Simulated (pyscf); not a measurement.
`[CH2]=[CH][SH]` → `[SH2]` + `[CH]#[CH]`, an elimination (singlet surface; C–S, C–H broken, H–S formed). PySCF, gas phase, ωB97X-D3(BJ)/def2-SVP geometries. Correlated levels are frozen-core, on RHF or UHF. ΔMP2 is the change of the MP2 total energy from the triple- to the quadruple-zeta basis. Energies in kcal/mol from the reactant's lowest minimum found.

Small-basis levels: PySCF, no dispersion term, spherical d functions. 

**Question.** In single points HF/STO-3G puts the saddle at 160.4 kcal/mol and the reaction energy at +57.9 kcal/mol. Should these be trusted to within a few kcal/mol? Compare with CCSD(T)/def2-TZVPP + ΔMP2(QZVPP).

**Answer.** CCSD(T)/def2-TZVPP + ΔMP2(QZVPP) gives ΔE‡ = 89.7 kcal/mol and ΔE = +34.9 kcal/mol. HF/STO-3G lies 70.6 kcal/mol over it in the barrier and 23.0 kcal/mol over it in the reaction energy, so on this step it does not hold to within 3.0 kcal/mol. CCSD(T)/def2-TZVPP + ΔMP2(QZVPP) has limits of its own. One saddle was located; it need not be the lowest between these sides. The CCSD(T) − MP2 part came from the unnamed code, without density fitting, on the same reference.
